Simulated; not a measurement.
Geometry (Å), basis def2-QZVPP:
```xyz
4

C     -0.55287     0.11927    -0.19019
O      0.68317    -0.14339     0.12043
H     -1.25806    -0.68733     0.05740
H     -0.89004     1.11883     0.12027
```

Output of a run of the program:

```
WARN dft: RAYON_NUM_THREADS=1 ignored (pool sized by the plan → 1); use --threads N
Functional definition: PBE0
integrals: 0.03 GiB planned
477 factors; their error is unknown
mean field: 0.63 GiB planned
mean field evaluation 1: about -3108.7569 eV, gradient 2.1e1 eV
mean field evaluation 2: about -3109.1995 eV, gradient 1.9e1 eV
mean field evaluation 4: about -3110.8223 eV, gradient 5.7e-1 eV
mean field evaluation 8: about -3110.8256 eV, gradient 2.4e-2 eV
mean field evaluation 16: about -3110.8267 eV, gradient 3.4e-5 eV
mean field -3110.82667562 eV, -114.3207717350 hartree, gradient 3.4e-5 eV, S^2 2.007315; 0 other end points of the search recorded, 0 dependent functions left out
reference -3110.82670184 eV, -114.3207726986 hartree; 9, 7 occupied and 165, 167 virtual orbitals, 477 factors
Total energy: -3110.82670184 eV, -114.3207726986 hartree
```

### Question
Write an input that produces this run.

### Answer
This is not unique; one that fits is 
```yaml
crystal:
  periodic: [false, false, false]
  atoms:
    - {symbol: C, position_ang: [-0.55287434, 0.11927273, -0.19018522]}
    - {symbol: O, position_ang: [0.68316887, -0.14339306, 0.12043022]}
    - {symbol: H, position_ang: [-1.25806185, -0.68732560, 0.05739851]}
    - {symbol: H, position_ang: [-0.89004310, 1.11883370, 0.12027106]}
basis:
  gaussian:
    orbitals: def2-QZVPP.json
hamiltonian:
  xc: {name: PBE0}
magnetization: {spin_polarized: true, initial_magnetization: 2}
``` A basis named .json is the Basis Set Exchange file of that set.

Keys are those of the program.
